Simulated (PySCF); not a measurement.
Below is a simulated gas-phase C 1s photoelectron spectrum of `N#CCCF`.

Every computed line was given a Gaussian of 1.0 eV full width at half maximum and an area set by the number of equivalent atoms; the highest printed point is 100. Computed, not measured: PySCF 2.14.0, delta-SCF UKS SCAN, pcX-2 on the ionised atom, pcseg-1 elsewhere, spin-free X2C.

(binding energy (eV), intensity): (291.4, 0), (291.5, 1), (291.6, 1), (291.7, 3), (291.8, 5), (291.9, 8), (292.0, 14), (292.1, 21), (292.2, 31), (292.3, 44), (292.4, 58), (292.5, 72), (292.6, 84), (292.7, 94), (292.8, 100), (292.9, 100), (293.0, 95), (293.1, 87), (293.2, 76), (293.3, 66), (293.4, 56), (293.5, 50), (293.6, 47), (293.7, 46), (293.8, 48), (293.9, 50), (294.0, 51), (294.1, 51), (294.2, 49), (294.3, 45), (294.4, 39), (294.5, 32), (294.6, 24), (294.7, 18), (294.8, 12), (294.9, 8), (295.0, 5), (295.1, 3), (295.2, 2), (295.3, 1), (295.4, 0), (295.5, 0)

Q: Count the maxima, the lines and the sites behind this envelope.

A: The curve has 2 maxima (at 292.9 and 294.0 eV). Under it lie 3 lines from 3 inequivalent carbon sites. At this width some lines have no maximum of their own.

Q: Decompose the envelope and assign each component. Numbering: `[N:1]#[C:2][CH2:3][CH2:4][F:5]`.

A: 
```json
{"position (eV)": "292.81", "relative area": "1", "line": "C 1s", "atoms": "C2", "environment": "nitrile carbon"}
{"position (eV)": "292.88", "relative area": "1", "line": "C 1s", "atoms": "C3", "environment": "sp3 carbon next to a nitrile"}
{"position (eV)": "294.09", "relative area": "1", "line": "C 1s", "atoms": "C4", "environment": "sp3 C–F carbon"}
```

Q: What are the centre and the root-mean-square width of the whole band?

A: The area-weighted mean of the lines is 293.26 eV. Their own spread about it is 0.59 eV (rms) and each Gaussian has σ = 1.0/2.355 = 0.42 eV; the variances add, which gives 0.72 eV.

The listed C 1s values span 1.28 eV, from C2 (bonded to N (triple bond) and C) to C4 (bonded to F, C and 2 H).

No satellites, vibrations or lifetime broadening are included. Geometry: PBE0-D3(BJ)/def2-SVP, one conformer, isolated molecule.

Time: 17 s of wall time. Hardware: Arm Neoverse V2, one thread, shared host.

Shape of the structure used: `[N:1]#[C:2][CH2:3][CH2:4][F:5]`: C2–C3–C4–F5 180°.
